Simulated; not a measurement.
A run for the program: U-B3LYP/cc-pVTZ on BeH, 2S+1 = 2, a point of a bond scan (R = 3.638 Å).

Input:
```yaml
crystal:
  periodic: [false, false, false]
  atoms:
    - {symbol: Be, position_ang: [-0.00000000, -0.00000000, -0.26948438]}
    - {symbol: H, position_ang: [0.00000000, 0.00000000, 3.36855475]}
basis:
  gaussian:
    orbitals: cc-pVTZ
hamiltonian:
  xc: {name: B3LYP}
magnetization: {spin_polarized: true, initial_magnetization: 1}
```

It printed:

```
WARN dft: RAYON_NUM_THREADS=1 ignored (pool sized by the plan → 1); use --threads N
Functional definition: B3LYP
integrals: 0.00 GiB planned
222 factors; their error is unknown
mean field: 0.07 GiB planned
mean field evaluation 1: about -408.2165 eV, gradient 1.2e1 eV
mean field evaluation 2: about -398.6792 eV, gradient 1.4e1 eV
mean field evaluation 4: about -412.5453 eV, gradient 2.6e0 eV
mean field evaluation 8: about -412.9329 eV, gradient 7.9e-2 eV
mean field evaluation 16: about -412.9332 eV, gradient 9.9e-5 eV
mean field -412.93322780 eV, -15.1750162253 hartree, gradient 1.4e-5 eV, S^2 0.753242; 4 other end points of the search recorded, 0 dependent functions left out
reference -412.93341960 eV, -15.1750232740 hartree; 3, 2 occupied and 41, 42 virtual orbitals, 222 factors
Total energy: -412.93341960 eV, -15.1750232740 hartree
```

The run converged.

Cost: very roughly 0.4 core-seconds.
